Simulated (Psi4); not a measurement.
# MP2/cc-pwCVTZ (density fitting for correlation) run of BNH4 (BH2(NH2))

Aim: the energy change on altering one bond length of BNH4 (BH2(NH2)) at MP2/cc-pwCVTZ (density fitting for correlation), from 2 runs. 

Program for the calculation: Psi4 1.11.

3 further runs of the same task are left out: 1 that didn't finish, 2 set aside as unsound or not needed.

### Step 1. Starting point

The species is BNH4 (6 atoms), meant as a singlet with charge 0. SMILES: `[H]B([H])N`. The coordinates come from a GFN2-xTB relaxation.

Bond lengths: B1–N4 1.378 Å, B1–H2 1.171 Å, B1–H3 1.171 Å, N4–H5 1.007 Å, N4–H6 1.007 Å. Angles: B1–N4–H5 123.8°, B1–N4–H6 123.7°, H2–B1–N4 118.8°, H3–B1–N4 119.0°, H5–N4–H6 112.5°, H2–B1–H3 122.1°.

### Step 2. The energy at MP2/cc-pwCVTZ (density fitting for correlation)

Contents of bh4n.json:

```json
{
  "schema_name": "qcschema_input",
  "schema_version": 1,
  "molecule": {
    "schema_name": "qcschema_molecule",
    "schema_version": 2,
    "symbols": ["B", "H", "H", "N", "H", "H"],
    "geometry": [0.64619185, 1.1246705, 0.0068975, 2.51354362, 1.27424233, 1.18568976, -0.14853247, 2.82857986, -1.16049971, -0.65269251, -1.13141683, -0.00731324, -2.26634854, -1.41839063, -0.97332234, -0.09218084, -2.67766633, 0.94856693],
    "molecular_charge": 0,
    "molecular_multiplicity": 1,
    "fix_symmetry": "c1"
  },
  "driver": "energy",
  "model": {
    "method": "mp2",
    "basis": "cc-pwCVTZ"
  },
  "keywords": {
    "scf_type": "pk",
    "freeze_core": true,
    "mp2_type": "df"
  }
}
```

On the command line:

```console
$ psi4 --qcschema bh4n.json -n 1 --memory 1600MB
```

stdout:

```text
Psi4 1.11 release

   => Loading Basis Set <=

    Name: CC-PWCVTZ
    Role: ORBITAL
    Keyword: BASIS

         ---------------------------------------------------------
                                   SCF
                              RHF Reference
                        1 Threads,   1525 MiB Core
         ---------------------------------------------------------

  ==> Geometry <==

    Molecular point group: c1
    Full point group: C1

    Geometry (in Bohr), charge = 0, multiplicity = 1:

       Center              X                  Y                   Z               Mass
    ------------   -----------------  -----------------  -----------------  -----------------
         B            0.715709406557     1.243617359647     0.007793843597    11.009305360000
         H            2.583061176557     1.393189189647     1.186586103597     1.007825032230
         H           -0.079014913443     2.947526719647    -1.159603366403     1.007825032230
         N           -0.583174953443    -1.012469970353    -0.006416896403    14.003074004430
         H           -2.196830983443    -1.299443770353    -0.972425996403     1.007825032230
         H           -0.022663283443    -2.558719470353     0.949463273597     1.007825032230

  Running in c1 symmetry.

  Rotational constants: A =      4.77598  B =      0.93445  C =      0.78154 [cm^-1]
  Rotational constants: A = 143180.23248  B =  28014.11977  C =  23429.92233 [MHz]
  Nuclear repulsion =   32.535476553019080

  Charge       = 0
  Multiplicity = 1
  Electrons    = 16
  Nalpha       = 8
  Nbeta        = 8

  ==> Algorithm <==

  SCF Algorithm Type is PK.
  DIIS enabled.
  MOM disabled.
  Fractional occupation disabled.
  Guess Type is SAD.
  Energy threshold   = 1.00e-08
  Density threshold  = 1.00e-08
  Integral threshold = 1.00e-12

  ==> Primary Basis <==

  Basis Set: CC-PWCVTZ
    Blend: CC-PWCVTZ
    Number of shells: 54
    Number of basis functions: 142
    Number of Cartesian functions: 158
    Spherical Harmonics?: true
    Max angular momentum: 3

  ==> Integral Setup <==

  Using in-core PK algorithm.
   Calculation information:
      Number of atoms:                   6
      Number of AO shells:              54
      Number of primitives:             94
      Number of atomic orbitals:       158
      Number of basis functions:       142

      Integral cutoff                 1.00e-12
      Number of threads:                 1

  Performing in-core PK
  Using 103093562 doubles for integral storage.
  We computed 1087984 shell quartets total.
  Whereas there are 1103355 unique shell quartets.

  ==> DiskJK: Disk-Based J/K Matrices <==

    J tasked:                  Yes
    K tasked:                  Yes
    wK tasked:                  No
    Memory [MiB]:             1144
    Schwarz Cutoff:          1E-12

  Minimum eigenvalue in the overlap matrix is 7.4384599153E-04.
  Reciprocal condition number of the overlap matrix is 1.1140106308E-04.
    Using symmetric orthogonalization.

  ==> Pre-Iterations <==

  SCF Guess: Superposition of Atomic Densities via on-the-fly atomic UHF (no occupation information).

   -------------------------
    Irrep   Nso     Nmo
   -------------------------
     A        142     142
   -------------------------
    Total     142     142
   -------------------------

  ==> Iterations <==

                        Total Energy        Delta E     RMS |[F,P]|

   @RHF iter SAD:   -80.73020703536541   -8.07302e+01   0.00000e+00
   @RHF iter   1:   -81.44591375871620   -7.15707e-01   2.93158e-03 DIIS/ADIIS
   @RHF iter   2:   -81.50772909410992   -6.18153e-02   1.53635e-03 DIIS/ADIIS
   @RHF iter   3:   -81.52615461740947   -1.84255e-02   2.14209e-04 DIIS/ADIIS
   @RHF iter   4:   -81.52682273678549   -6.68119e-04   5.65640e-05 DIIS
   @RHF iter   5:   -81.52686684944412   -4.41127e-05   9.02643e-06 DIIS
   @RHF iter   6:   -81.52686891406228   -2.06462e-06   2.10626e-06 DIIS
   @RHF iter   7:   -81.52686904104377   -1.26981e-07   4.97522e-07 DIIS
   @RHF iter   8:   -81.52686904928616   -8.24240e-09   1.17390e-07 DIIS
   @RHF iter   9:   -81.52686904966825   -3.82087e-10   1.91520e-08 DIIS
   @RHF iter  10:   -81.52686904967868   -1.04308e-11   2.75619e-09 DIIS
  Energy and wave function converged.

  ==> Post-Iterations <==

    Orbital Energies [Eh]
    ---------------------

    Doubly Occupied:

       1A    -15.552748     2A     -7.573279     3A     -1.160938
       4A     -0.719840     5A     -0.682031     6A     -0.556998
       7A     -0.465766     8A     -0.439770

    Virtual:

       9A      0.135270    10A      0.141414    11A      0.184828
      12A      0.226427    13A      0.247829    14A      0.285564
      15A      0.297221    16A      0.307007    17A      0.355351
      18A      0.486889    19A      0.516701    20A      0.546649
      21A      0.563964    22A      0.619223    23A      0.663417
      24A      0.665854    25A      0.717052    26A      0.718572
      27A      0.759028    28A      0.833755    29A      0.835106
      30A      0.852908    31A      0.900396    32A      1.068599
      33A      1.119989    34A      1.139819    35A      1.174772
      36A      1.217858    37A      1.271207    38A      1.298122
      39A      1.350143    40A      1.452192    41A      1.453577
      42A      1.503953    43A      1.538339    44A      1.584996
      45A      1.614157    46A      1.634468    47A      1.652753
      48A      1.708665    49A      1.769696    50A      1.894871
      51A      1.922435    52A      2.102753    53A      2.158476
      54A      2.212127    55A      2.229757    56A      2.250803
      57A      2.278224    58A      2.284153    59A      2.402951
      60A      2.517405    61A      2.639688    62A      2.692681
      63A      2.779578    64A      2.879653    65A      3.035067
      66A      3.160577    67A      3.231889    68A      3.362425
      69A      3.446993    70A      3.449439    71A      3.530666
      72A      3.628517    73A      3.641438    74A      3.651827
      75A      3.809594    76A      3.861061    77A      3.913094
      78A      3.949032    79A      3.962410    80A      4.033774
      81A      4.045223    82A      4.072754    83A      4.176037
      84A      4.235697    85A      4.250886    86A      4.262487
      87A      4.347784    88A      4.417931    89A      4.449821
      90A      4.467338    91A      4.484702    92A      4.545095
      93A      4.551713    94A      4.581227    95A      4.712261
      96A      4.811777    97A      4.876937    98A      4.934143
      99A      4.946113   100A      5.105768   101A      5.108492
     102A      5.128248   103A      5.219040   104A      5.221353
     105A      5.390608   106A      5.444551   107A      5.510239
     108A      5.837844   109A      5.966115   110A      5.972030
     111A      6.084800   112A      6.138015   113A      6.211908
     114A      6.689893   115A      6.985607   116A      7.360099
     117A      7.381968   118A      8.563351   119A      8.661933
     120A      9.374467   121A      9.506698   122A      9.717827
     123A     10.042540   124A     10.138154   125A     10.217908
     126A     14.820468   127A     15.669959   128A     15.863745
     129A     17.811726   130A     21.892567   131A     21.903713
     132A     22.175393   133A     22.363611   134A     22.729517
     135A     33.454502   136A     34.350104   137A     34.514892
     138A     46.332361   139A     70.163581   140A     70.792553
     141A     70.940046   142A     83.696341

    Final Occupation by Irrep:
              A
    DOCC [     8 ]
    NA   [     8 ]
    NB   [     8 ]

  @RHF Final Energy:   -81.52686904967868

   => Energetics <=

    Nuclear Repulsion Energy =             32.5354765530190804
    One-Electron Energy =                -173.8219501904616493
    Two-Electron Energy =                  59.7596045877638744
    Total Energy =                        -81.5268690496786803

Computation Completed

Properties will be evaluated at   0.000000,   0.000000,   0.000000 [a0]

Properties computed using the SCF density matrix

 Multipole Moments:

 ------------------------------------------------------------------------------------
     Multipole            Electronic (a.u.)      Nuclear  (a.u.)        Total (a.u.)
 ------------------------------------------------------------------------------------

 L = 1.  Multiply by 2.5417464519 to convert [e a0] to [Debye]
 Dipole X            :         -0.1272381           -0.2191256           -0.3463638
 Dipole Y            :         -0.2137325           -0.3866503           -0.6003828
 Dipole Z            :         -0.0018075           -0.0019290           -0.0037366
 Magnitude           :                                                    0.6931388

 ------------------------------------------------------------------------------------

	total time  =         14 seconds =       0.23 minutes

  //>>>>>>>>>>>>>>>>>>>>>>>>>>>>>>>>>>>//
  //               DFMP2               //
  //<<<<<<<<<<<<<<<<<<<<<<<<<<<<<<<<<<<//

   => Loading Basis Set <=

    Name: (CC-PWCVTZ AUX)
    Role: RIFIT
    Keyword: DF_BASIS_MP2

	 --------------------------------------------------------
	                          DF-MP2
	      2nd-Order Density-Fitted Moller-Plesset Theory
	              RMP2 Wavefunction,   1 Threads

	 --------------------------------------------------------

   => Auxiliary Basis Set <=

  Basis Set: (CC-PWCVTZ AUX)
    Blend: CC-PWCVTZ-RI
    Number of shells: 106
    Number of basis functions: 342
    Number of Cartesian functions: 412
    Spherical Harmonics?: true
    Max angular momentum: 4

	 --------------------------------------------------------
	                 NBF =   142, NAUX =   342
	 --------------------------------------------------------
	   CLASS    FOCC     OCC    AOCC    AVIR     VIR    FVIR
	   PAIRS       2       8       6     134     134       0
	 --------------------------------------------------------

	-----------------------------------------------------------
	 ==================> DF-MP2 Energies <====================
	-----------------------------------------------------------
	 Reference Energy          =     -81.5268690496786803 [Eh]
	 Singles Energy            =      -0.0000000000000000 [Eh]
	 Same-Spin Energy          =      -0.0698030517215201 [Eh]
	 Opposite-Spin Energy      =      -0.2624693811772060 [Eh]
	 Correlation Energy        =      -0.3322724328987260 [Eh]
	 Total Energy              =     -81.8591414825773995 [Eh]
	-----------------------------------------------------------
	 ================> DF-SCS-MP2 Energies <==================
	-----------------------------------------------------------
	 SCS Same-Spin Scale       =       0.3333333333333333 [-]
	 SCS Opposite-Spin Scale   =       1.2000000000000000 [-]
	 SCS Same-Spin Energy      =      -0.0232676839071734 [Eh]
	 SCS Opposite-Spin Energy  =      -0.3149632574126471 [Eh]
	 SCS Correlation Energy    =      -0.3382309413198205 [Eh]
	 SCS Total Energy          =     -81.8650999909985018 [Eh]
	-----------------------------------------------------------

	total time  =          1 seconds =       0.02 minutes

    Psi4 run time: 0:00:15.66
```

The result, in JSON:

```text
{
 "driver": "energy",
 "model": {
  "method": "mp2",
  "basis": "cc-pwCVTZ"
 },
 "success": true,
 "return_result": -81.8591414825774,
 "properties": {
  "calcinfo_nbasis": 142,
  "calcinfo_nmo": 142,
  "calcinfo_nalpha": 8,
  "calcinfo_nbeta": 8,
  "calcinfo_natom": 6,
  "nuclear_repulsion_energy": 32.53547655301908,
  "return_energy": -81.8591414825774,
  "scf_one_electron_energy": -173.82195019046165,
  "scf_two_electron_energy": 59.759604587763874,
  "scf_dipole_moment": [-0.34636376873872776, -0.6003828482760984, -0.0037365794122909204],
  "scf_total_energy": -81.52686904967868,
  "scf_iterations": 10,
  "mp2_same_spin_correlation_energy": -0.06980305172152007,
  "mp2_opposite_spin_correlation_energy": -0.262469381177206,
  "mp2_singles_energy": -1.9839437773483996e-26,
  "mp2_doubles_energy": -0.33227243289872604,
  "mp2_correlation_energy": -0.33227243289872604,
  "mp2_total_energy": -81.8591414825774
 }
}
```

It took 18 s on 1 thread of Intel Xeon at 2.50GHz (Skylake/Cascade Lake), shared host; peak memory 0.99 GiB.

(Continued in part 2 of 2.)
